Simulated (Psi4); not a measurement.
# AlNH3O (SMILES [NH2][Al][OH]) at UM06-L/def2-SVPD

What is the energy change on altering one bond length of AlNH3O at UM06-L/def2-SVPD? 

Program for the calculation: Psi4 1.11.

**1. The structure to begin with**

AlNH3O has 6 atoms, charge 0, and is taken as a doublet. As SMILES, `[NH2][Al][OH]`. The coordinates come from a PBE0-D4/def2-TZVP relaxation. This is one conformer, not always the lowest.

Bond lengths: N1–Al2 1.769 Å, Al2–O3 1.705 Å, N1–H4 1.009 Å, N1–H5 1.006 Å, O3–H6 0.956 Å. Angles: N1–Al2–O3 116.1°, Al2–N1–H4 124.1°, Al2–N1–H5 125.0°, Al2–O3–H6 122.8°, H4–N1–H5 110.9°.

**2. Energy and gradient at UM06-L/def2-SVPD**

Input file alh3no.xyz:

```xyz
6
AlH3NO
N     -0.923900     0.240200    -0.760800
Al     0.595200     0.601300     0.070700
O      1.194100    -0.618500     1.101200
H     -1.434300    -0.623600    -0.657200
H     -1.394700     0.861600    -1.396800
H      2.005700    -0.525100     1.596800
```

Input file alh3no_ase.py:

```python
import numpy as np
from ase.calculators.psi4 import Psi4
from ase.io import read

a = read('alh3no.xyz')
calc = Psi4(atoms=a, method='m06-l', basis='def2-SVPD', memory='2200MB', num_threads=1, charge=0, multiplicity=2, label='psi4-calc', reference='uks')
calc.psi4.set_options({'puream': True, 'e_convergence': 1e-09, 'd_convergence': 1e-08, 'scf_type': 'pk', 'dft_radial_points': 99, 'dft_spherical_points': 590, 'maxiter': 100})
a.calc = calc

forces = a.get_forces()
print(f'energy: {a.get_potential_energy():.6f} eV')
print('forces / eV A^-1')
print(np.round(forces, 5))
```

On the command line:

```bash
$ python alh3no_ase.py
```

psi4-calc.dat, shortened:

```text
[...]
  Running in c1 symmetry.
[...]
  Nuclear repulsion =   93.731213434316217
[...]
  Multiplicity = 2
[...]
  Nalpha       = 16
  Nbeta        = 15
[...]
    Number of basis functions: 91
[...]
   @UKS iter   1:  -373.50332182703210   -1.04184e-01   1.27095e-02 ADIIS/DIIS
[...]
   @UKS iter  14:  -374.06859051863194   -7.95808e-13   5.69238e-09 DIIS
[...]
   @S^2 Observed:                7.522131140E-01
[...]
    Orbital Energies [Eh]
    ---------------------
    Alpha Occupied:
       1A    -55.745971     2A    -18.957094     3A    -14.151240
       4A     -4.100583     5A     -2.611317     6A     -2.608484
       7A     -2.605105     8A     -0.936320     9A     -0.784836
      10A     -0.464608    11A     -0.438060    12A     -0.377348
      13A     -0.316554    14A     -0.287716    15A     -0.229573
      16A     -0.175702
    Alpha Virtual:
      17A     -0.025854    18A      0.015623    19A      0.024922
      20A      0.053267    21A      0.076520    22A      0.088569
      23A      0.098782    24A      0.116530    25A      0.120881
[...]
  @UKS Final Energy:  -374.06859051863194
   => Energetics <=
    Nuclear Repulsion Energy =             93.7312134343162171
    One-Electron Energy =                -703.6615663646196026
    Two-Electron Energy =                 271.1794898879902576
    DFT Exchange-Correlation Energy =     -35.3177274763188436
    Empirical Dispersion Energy =           0.0000000000000000
    VV10 Nonlocal Energy =                  0.0000000000000000
    Total Energy =                       -374.0685905186319360
  UHF NO Occupations:
  HONO-2 :   14  A 1.9995054
  HONO-1 :   15  A 1.9994986
[...]
 Multipole Moments:
 ------------------------------------------------------------------------------------
     Multipole            Electronic (a.u.)      Nuclear  (a.u.)        Total (a.u.)
 ------------------------------------------------------------------------------------
 L = 1.  Multiply by 2.5417464519 to convert [e a0] to [Debye]
 Dipole X            :          2.0259023           -1.9880953            0.0378070
 Dipole Y            :          1.3671198           -1.1262401            0.2408797
 Dipole Z            :          0.6521007           -0.7510462           -0.0989455
 Magnitude           :                                                    0.2631399
[...]
  -Total Gradient:
     Atom            X                  Y                   Z
    ------   -----------------  -----------------  -----------------
       1       -0.000889927659     0.000083000576    -0.000638687401
       2       -0.001127099675    -0.010262101956     0.004538395185
       3       -0.003521805542     0.007045216571    -0.005994008038
       4        0.003316039107     0.003054948243     0.000645707183
       5        0.002791087755    -0.001194526607     0.002486147515
       6       -0.000741054666     0.001352512518    -0.001194074120
[...]
```

Standard output:

```text
energy: -10178.924816 eV
forces / eV A^-1
[[ 0.04576 -0.00427  0.03284]
 [ 0.05796  0.5277  -0.23337]
 [ 0.1811  -0.36228  0.30822]
 [-0.17052 -0.15709 -0.0332 ]
 [-0.14352  0.06143 -0.12784]
 [ 0.03811 -0.06955  0.0614 ]]
```

It took 69 s on 1 thread of Intel Xeon Platinum 8488C (Sapphire Rapids), shared host; peak memory 1.4 GiB.

**3. The distorted shape: a single-point energy at UM06-L/def2-SVPD**

Input file calc.py:

```python
import psi4

psi4.set_memory(2200000000)
psi4.set_num_threads(1)
psi4.core.set_output_file('output.dat', False)

m = psi4.geometry("""
0 2
N
Al 1 1.769025
O 2 1.705439 1 116.07671
H 1 1.008658 2 124.12916 3 -0.00199
H 1 1.811 4 110.91982 2 179.99754
H 3 0.95553 2 122.80363 1 -179.99891
symmetry c1
no_reorient
no_com
""")

options = {'basis': 'def2-SVPD', 'reference': 'uks', 'puream': True, 'e_convergence': 1e-09, 'd_convergence': 1e-08, 'scf_type': 'pk', 'dft_radial_points': 99, 'dft_spherical_points': 590, 'maxiter': 100}
psi4.set_options(options)

e, wfn = psi4.energy('M06-L', return_wfn=True)
print(f'M06-L energy: {e:.10f} Eh')
```

On the command line:

```bash
$ python calc.py
```

output.dat, shortened:

```text
[...]
  Running in c1 symmetry.
[...]
  Nuclear repulsion =   91.203840864114156
[...]
  Multiplicity = 2
[...]
  Nalpha       = 16
  Nbeta        = 15
[...]
    Number of basis functions: 91
[...]
   @UKS iter   1:  -373.16791275011701    1.25080e-02   1.36533e-02 DIIS/ADIIS
[...]
   @UKS iter  19:  -373.92246947984580   -7.95808e-12   8.84458e-09 DIIS
[...]
   @S^2 Observed:                7.535968633E-01
[...]
    Orbital Energies [Eh]
    ---------------------
    Alpha Occupied:
       1A    -55.753336     2A    -18.959986     3A    -14.185068
       4A     -4.107119     5A     -2.617534     6A     -2.615315
       7A     -2.611815     8A     -0.939352     9A     -0.743041
      10A     -0.464767    11A     -0.400813    12A     -0.322570
      13A     -0.311283    14A     -0.290366    15A     -0.223380
      16A     -0.178836
    Alpha Virtual:
      17A     -0.134130    18A     -0.026397    19A      0.020858
      20A      0.039666    21A      0.056483    22A      0.077542
      23A      0.096620    24A      0.118275    25A      0.121684
[...]
  @UKS Final Energy:  -373.92246947984580
   => Energetics <=
    Nuclear Repulsion Energy =             91.2038408641141558
    One-Electron Energy =                -698.5678379295079594
    Two-Electron Energy =                 268.5649461874495501
    DFT Exchange-Correlation Energy =     -35.1234186019014984
    Empirical Dispersion Energy =           0.0000000000000000
    VV10 Nonlocal Energy =                  0.0000000000000000
    Total Energy =                       -373.9224694798458017
  UHF NO Occupations:
  HONO-2 :   14  A 1.9994187
  HONO-1 :   15  A 1.9991270
[...]
 Multipole Moments:
 ------------------------------------------------------------------------------------
     Multipole            Electronic (a.u.)      Nuclear  (a.u.)        Total (a.u.)
 ------------------------------------------------------------------------------------
 L = 1.  Multiply by 2.5417464519 to convert [e a0] to [Debye]
 Dipole X            :         -0.0000203            0.0000315            0.0000112
 Dipole Y            :          0.4563234           -0.1375142            0.3188092
 Dipole Z            :          2.8370182           -2.7077766            0.1292416
 Magnitude           :                                                    0.3440097
[...]
```

On the terminal:

```text
M06-L energy: -373.9224694798 Eh
```

Run time: 71 s. Hardware: 1 thread of Intel Xeon Platinum 8488C (Sapphire Rapids), shared host; peak memory 1.3 GiB.

**4. Results**

At UM06-L/def2-SVPD:

| quantity | value |
| --- | --- |
| first shape: total energy | -374.06859 Eh |
| first shape: dipole moment | 0.67 D |
| first shape: HOMO energy (highest over α and β) | -4.78 eV |
| first shape: LUMO energy (lowest over α and β) | -3.81 eV |
| first shape: ⟨S²⟩ | 0.752 |
| first shape: largest force on an atom | 0.580 eV/Å |
| distorted shape: total energy | -373.92247 Eh |
| distorted shape: dipole moment | 0.87 D |
| distorted shape: HOMO energy (highest over α and β) | -4.87 eV |
| distorted shape: LUMO energy (lowest over α and β) | -3.98 eV |
| distorted shape: ⟨S²⟩ | 0.754 |
| energy change with the N1–H5 bond stretched from 1.006 to 1.811 Å | 3.976 eV |

**Reading.** With the N1–H5 bond stretched from 1.006 to 1.811 Å the energy rises by 3.98 eV (92 kcal/mol). The first shape isn't relaxed at this level, so the change isn't measured from a minimum. The largest force (first shape) is 0.58 eV/Å: the shape isn't a stationary point for this species at this level.
